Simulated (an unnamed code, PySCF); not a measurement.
Pair of molecules: H2O (SMILES O) (first 3 atoms) with H2O (SMILES O); geometry from B3LYP-D3(BJ)/def2-TZVP, rigid monomers moved along the line of their centres of mass till O1···H5 is 3.48 Å.
(charge 0, multiplicity 1):
```xyz
6

O     -0.0923     0.2460     0.6045
H      0.7779     0.2731     0.1918
H     -0.5507    -0.4981     0.1986
O      0.4337    -0.6457     4.9229
H      0.2735    -0.3697     4.0062
H      0.0380     0.0397     5.4691
```

Interaction energies are E(AB) − E(A) − E(B) at the monomers' geometry in the complex; basis-set methods are counterpoise corrected.

Frozen-core correlation. CBS: X⁻³ extrapolation of the correlation energy, Hartree–Fock from the larger set.

The values were computed with the unnamed code with Gaussian orbitals; PySCF for the dispersion terms. Values without a source in brackets are computed.

PBE/def2-TZVPPD gives -1.32 kcal/mol for the interaction energy.

**Question.** Predict the shift from PBE, with its sign, for: PBE-D3(BJ)/def2-TZVPPD, r2SCAN/def2-TZVPPD, B3LYP/def2-TZVPPD, wB97M-V/def2-TZVPPD, MP2/CBS(aug-cc-pVTZ, aug-cc-pVQZ), MP2/CBS(aug-cc-pVTZ, aug-cc-pVQZ) + ΔCCSD(T)/aug-cc-pVTZ.

**Answer.** PBE-D3(BJ)/def2-TZVPPD -0.10; r2SCAN/def2-TZVPPD 0.02; B3LYP/def2-TZVPPD 0.12; wB97M-V/def2-TZVPPD -0.04; MP2/CBS(aug-cc-pVTZ, aug-cc-pVQZ) -0.05; MP2/CBS(aug-cc-pVTZ, aug-cc-pVQZ) + ΔCCSD(T)/aug-cc-pVTZ -0.04 kcal/mol. 2 of 6 lie above PBE; the widest gap is to B3LYP/def2-TZVPPD.
